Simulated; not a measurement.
Input for the program: R-wB97X-V/def2-TZVPPD on SiH4 (SMILES [SiH4]) with ghost functions, monomers drawn apart or pushed together. Files ending in .json are basis or fitting sets from the Basis Set Exchange.

Input:
```yaml
crystal:
  periodic: [false, false, false]
  atoms:
    - {symbol: Si, position_ang: [-0.17894057, -0.14022198, 0.27364835]}
    - {symbol: H, position_ang: [-1.13385649, -0.88963971, 1.11926127]}
    - {symbol: H, position_ang: [-0.32352434, 1.31513495, 0.49873643]}
    - {symbol: H, position_ang: [-0.51249443, -0.41717437, -1.14717978]}
    - {symbol: H, position_ang: [1.20733477, -0.58065471, 0.52665788]}
basis:
  gaussian:
    orbitals: def2-TZVPPD.json
    ghost_atoms:
      - {symbol: C, position_ang: [-0.16026977, -0.34329055, 5.28510891]}
      - {symbol: O, position_ang: [0.52374494, 0.55338042, 4.41779120]}
      - {symbol: H, position_ang: [-0.04542975, -0.05990603, 6.33616253]}
      - {symbol: H, position_ang: [0.28916398, -1.32404284, 5.13918802]}
      - {symbol: H, position_ang: [-1.22624099, -0.41209797, 5.04567847]}
      - {symbol: H, position_ang: [0.14451369, 1.43257874, 4.51525384]}
hamiltonian:
  xc: {name: wB97X-V}
scf: {lower_state_search: off}
```

The head of its log:

```
WARN dft: RAYON_NUM_THREADS=1 ignored (pool sized by the plan → 1); use --threads N
Functional definition: wB97X-V
these checks for a lower state are left out or cut short: stability, starts, cluster_reference, orbital_swaps, neighbouring_geometries, increment
integrals: 0.20 GiB planned
1097 factors; their error is unknown
integrals: 0.24 GiB planned
375 factors; integrals over basis functions are off by at most 3.7e-5 eV
mean field: 1.57 GiB planned
mean field evaluation 1: about -7941.1935 eV, gradient 5.9e0 eV
mean field evaluation 2: about -7941.3560 eV, gradient 1.4e0 eV
```

Q: What total energy does the run end on?

A: -291.8403 hartree.
